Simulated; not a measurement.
**Band gap of Cu2CdSnS4 (I-42m, No. 121; structure not from a measured cell) at several levels of theory**

No measured value is used here.

| level (code) | value (eV) |
|---|---|
| LDA | 0.03 |
| PBEsol | 0.03 |
| r²SCAN+SOC | 0.25 (direct) |

Computed values are for a static lattice. Levels without +SOC have no spin–orbit coupling; where heavier elements are present it shifts gaps, mostly down, and can invert bands.  All three gaps are read on the 14×14×14 k mesh of the run alone and can be too large: those of LDA and PBEsol are so small that they may close between mesh points, so these levels don't settle whether the crystal has a gap. Values are at the PBEsol cell. Cutoffs differ between the levels. The program's density-functional and Hartree–Fock values are scalar-relativistic unless marked +SOC, with PAW data made under PBE.

The program is a quantum-chemistry and plane-wave code.
